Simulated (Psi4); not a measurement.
**N2H4 (hydrazine): PBE0/cc-pVTZ**

What is the energy change on altering one bond length of N2H4 (hydrazine) at PBE0/cc-pVTZ? 

Program for the calculation: Psi4 1.11.

1 further run of the same task is left out (set aside as unsound or not needed).

## (1) The structure to begin with

N2H4 has 6 atoms, charge 0, and is taken as a singlet. SMILES: `NN`. Geometry: relaxed at PBE0-D4/def2-TZVP. This is one conformer, not always the lowest.

Bond lengths: N1–N2 1.415 Å, N1–H3 1.014 Å, N1–H4 1.011 Å, N2–H5 1.014 Å, N2–H6 1.011 Å. Angles: N1–N2–H5 112.7°, N1–N2–H6 108.2°, N2–N1–H3 112.7°, N2–N1–H4 108.2°, H5–N2–H6 108.3°, H3–N1–H4 108.3°.

## (2) Energy and gradient at PBE0/cc-pVTZ

h4n2.json reads:

```json
{
 "schema_name": "qcschema_input",
 "schema_version": 1,
 "molecule": {
  "schema_name": "qcschema_molecule",
  "schema_version": 2,
  "symbols": ["N", "N", "H", "H", "H", "H"],
  "geometry": [-0.255302, -1.32602082, 0.37019735, 0.8452745, 1.10322211, 0.16988638, -2.03372326, -1.39386199, -0.34109557, 0.82902285, -2.55528767, -0.60981462, 0.19634254, 2.08758045, -1.34113863, 0.41857434, 2.08417894, 1.75196509],
  "molecular_charge": 0,
  "molecular_multiplicity": 1,
  "fix_symmetry": "c1",
  "fix_com": true,
  "fix_orientation": true
 },
 "driver": "gradient",
 "model": {
  "method": "pbe0",
  "basis": "cc-pVTZ"
 },
 "keywords": {
  "puream": true,
  "e_convergence": 1e-09,
  "d_convergence": 1e-08,
  "scf_type": "pk",
  "dft_radial_points": 99,
  "dft_spherical_points": 590,
  "scf_properties": ["MAYER_INDICES", "MULLIKEN_CHARGES", "DIPOLE"]
 }
}
```

Launch:

```
$ psi4 --qcschema h4n2.json -n 1 --memory 1600MB
```

stdout (excerpt; [...] marks lines left out):

```text
[...]
  Running in c1 symmetry.
[...]
  Nuclear repulsion =   41.833711011108598
[...]
  Multiplicity = 1
[...]
  Nalpha       = 9
  Nbeta        = 9
[...]
    Number of basis functions: 116
[...]
   @RKS iter   1:  -111.55349937805175   -1.96117e-01   6.35355e-03 ADIIS/DIIS
[...]
   @RKS iter   9:  -111.78214638122859   -2.98428e-12   6.52542e-09 DIIS
[...]
    Orbital Energies [Eh]
    ---------------------
    Doubly Occupied:
       1A    -14.382040     2A    -14.381871     3A     -0.973132
       4A     -0.764606     5A     -0.514878     6A     -0.500928
       7A     -0.465135     8A     -0.261403     9A     -0.258111
[...]
  @RKS Final Energy:  -111.78214638122859
   => Energetics <=
    Nuclear Repulsion Energy =             41.8337110111085977
    One-Electron Energy =                -233.9929227106111114
    Two-Electron Energy =                  91.9174973470967132
    DFT Exchange-Correlation Energy =     -11.5404320288227762
    Empirical Dispersion Energy =           0.0000000000000000
    VV10 Nonlocal Energy =                  0.0000000000000000
    Total Energy =                       -111.7821463812285856
[...]
 Multipole Moments:
 ------------------------------------------------------------------------------------
     Multipole            Electronic (a.u.)      Nuclear  (a.u.)        Total (a.u.)
 ------------------------------------------------------------------------------------
 L = 1.  Multiply by 2.5417464519 to convert [e a0] to [Debye]
 Dipole X            :         -4.0670078            3.5400240           -0.5269838
 Dipole Y            :          1.5359623           -1.3369812            0.1989811
 Dipole Z            :         -3.7229802            3.2405024           -0.4824779
 Magnitude           :                                                    0.7416807
[...]
  Mulliken Charges: (a.u.)
   Center  Symbol    Alpha    Beta     Spin     Total
       1     N     3.64441  3.64441  0.00000 -0.28882
       2     N     3.64441  3.64441  0.00000 -0.28883
       3     H     0.43234  0.43234  0.00000  0.13531
       4     H     0.42324  0.42324  0.00000  0.15351
       5     H     0.43234  0.43234  0.00000  0.13531
       6     H     0.42324  0.42324  0.00000  0.15351
   Total alpha =  9.00000, Total beta =  9.00000, Total charge = -0.00000
  Mayer Bond Indices:
[...]
  -Total Gradient:
     Atom            X                  Y                   Z
    ------   -----------------  -----------------  -----------------
       1        0.000753770539     0.001314848178    -0.000895721519
       2       -0.001327979065    -0.001097583212     0.000363434456
       3       -0.000803848122     0.000016066552     0.000253607295
       4        0.000705780739    -0.000748347771     0.000169186421
       5        0.000224453182     0.000201918404    -0.000785265990
       6        0.000447890082     0.000313108470     0.000894799955
[...]
```

The result, in JSON:

```text
{
 "driver": "gradient",
 "model": {
  "method": "pbe0",
  "basis": "cc-pVTZ"
 },
 "success": true,
 "return_result": [0.000753770539003874, 0.0013148481776435392, -0.000895721518897219, -0.0013279790649613765, -0.0010975832118161472, 0.0003634344557965352, -0.0008038481222253091, 1.6066552158824216e-05, 0.00025360729548877525, 0.0007057807392888971, -0.000748347770985619, 0.0001691864207939986, 0.00022445318207922615, 0.00020191840429109598, -0.0007852659895753455, 0.00044789008168860667, 0.00031310847042159695, 0.0008947999548274133],
 "properties": {
  "calcinfo_nbasis": 116,
  "calcinfo_nmo": 116,
  "calcinfo_nalpha": 9,
  "calcinfo_nbeta": 9,
  "calcinfo_natom": 6,
  "nuclear_repulsion_energy": 41.8337110111086,
  "return_energy": -111.78214638122859,
  "return_gradient": [0.000753770539003874, 0.0013148481776435392, -0.000895721518897219, -0.0013279790649613765, -0.0010975832118161472, 0.0003634344557965352, -0.0008038481222253091, 1.6066552158824216e-05, 0.00025360729548877525, 0.0007057807392888971, -0.000748347770985619, 0.0001691864207939986, 0.00022445318207922615, 0.00020191840429109598, -0.0007852659895753455, 0.00044789008168860667, 0.00031310847042159695, 0.0008947999548274133],
  "scf_one_electron_energy": -233.9929227106111,
  "scf_two_electron_energy": 91.91749734709671,
  "scf_xc_energy": -11.540432028822776,
  "scf_dipole_moment": [-0.5269838239246525, 0.198981066073477, -0.48247786673996274],
  "scf_total_energy": -111.78214638122859,
  "scf_total_gradient": [0.000753770539003874, 0.0013148481776435392, -0.000895721518897219, -0.0013279790649613765, -0.0010975832118161472, 0.0003634344557965352, -0.0008038481222253091, 1.6066552158824216e-05, 0.00025360729548877525, 0.0007057807392888971, -0.000748347770985619, 0.0001691864207939986, 0.00022445318207922615, 0.00020191840429109598, -0.0007852659895753455, 0.00044789008168860667, 0.00031310847042159695, 0.0008947999548274133],
  "scf_iterations": 9
 }
}
```

Run time: 33 s. Hardware: 1 thread of AMD EPYC 7R43 (Zen 3), shared host; peak memory 0.68 GiB.

## (3) The distorted shape: the energy at PBE0/cc-pVTZ

job.py reads:

```python
import psi4

psi4.set_memory('1600 MB')
psi4.set_num_threads(1)
psi4.core.set_output_file('h4n2.out', False)

m = psi4.geometry("""
N     -0.307240    -0.506550     0.351480
N      0.275160     0.778950     0.245480
H     -1.248340    -0.542450    -0.024920
H      0.438700    -1.352200    -0.322700
H     -0.068240     1.299850    -0.554120
H      0.049360     1.298050     1.082680
symmetry c1
""")

psi4.set_options({
    'basis': 'cc-pVTZ',
    'puream': True,
    'e_convergence': 1e-09,
    'd_convergence': 1e-08,
    'scf_type': 'pk',
    'dft_radial_points': 99,
    'dft_spherical_points': 590,
})

energy_value, wavefunction = psi4.energy('PBE0', molecule=m, return_wfn=True)
print(f'PBE0 energy: {energy_value:.10f} Eh')
```

Launch:

```
$ python job.py
```

h4n2.out (excerpt; [...] marks lines left out):

```text
[...]
  Running in c1 symmetry.
[...]
  Nuclear repulsion =   40.716095706966804
[...]
  Multiplicity = 1
[...]
  Nalpha       = 9
  Nbeta        = 9
[...]
    Number of basis functions: 116
[...]
   @RKS iter   1:  -111.49545146797854   -2.48792e-01   6.39302e-03 ADIIS/DIIS
[...]
   @RKS iter  10:  -111.74052418513219   -1.78346e-11   5.19923e-09 DIIS
[...]
    Orbital Energies [Eh]
    ---------------------
    Doubly Occupied:
       1A    -14.406998     2A    -14.385747     3A     -0.966325
       4A     -0.744590     5A     -0.515708     6A     -0.492086
       7A     -0.428168     8A     -0.260672     9A     -0.255397
[...]
  @RKS Final Energy:  -111.74052418513219
   => Energetics <=
    Nuclear Repulsion Energy =             40.7160957069668044
    One-Electron Energy =                -231.8217403879250185
    Two-Electron Energy =                  90.8268662993684615
    DFT Exchange-Correlation Energy =     -11.4617458035424260
    Empirical Dispersion Energy =           0.0000000000000000
    VV10 Nonlocal Energy =                  0.0000000000000000
    Total Energy =                       -111.7405241851321875
[...]
 Multipole Moments:
 ------------------------------------------------------------------------------------
     Multipole            Electronic (a.u.)      Nuclear  (a.u.)        Total (a.u.)
 ------------------------------------------------------------------------------------
 L = 1.  Multiply by 2.5417464519 to convert [e a0] to [Debye]
 Dipole X            :          0.1022295           -0.6265380           -0.5243085
 Dipole Y            :          0.1345189            0.1298798            0.2643988
 Dipole Z            :          0.3656309           -0.8303292           -0.4646983
 Magnitude           :                                                    0.7488328
[...]
```

The script printed:

```text
PBE0 energy: -111.7405241851 Eh
```

It took 23 s on 1 thread of AMD EPYC 7R43 (Zen 3), shared host; peak memory 0.69 GiB.

## (4) Outcome

Level: PBE0/cc-pVTZ.

| quantity | value |
| --- | --- |
| first shape: total energy | -111.78215 Eh |
| first shape: dipole moment | 1.89 D |
| first shape: HOMO energy | -7.02 eV |
| first shape: LUMO energy | 1.24 eV |
| first shape: HOMO–LUMO gap | 8.26 eV |
| first shape: largest force on an atom | 0.091 eV/Å |
| distorted shape: total energy | -111.74052 Eh |
| distorted shape: dipole moment | 1.90 D |
| distorted shape: HOMO energy | -6.95 eV |
| distorted shape: LUMO energy | 0.51 eV |
| distorted shape: HOMO–LUMO gap | 7.46 eV |
| energy change with the N1–H4 bond stretched from 1.011 to 1.314 Å | 1.133 eV |

In words: With the N1–H4 bond stretched from 1.011 to 1.314 Å the energy rises by 1.13 eV (109 kJ/mol). Mulliken charges (first shape) run from -0.29 on N2 to +0.15 on H4; they depend strongly on the basis.
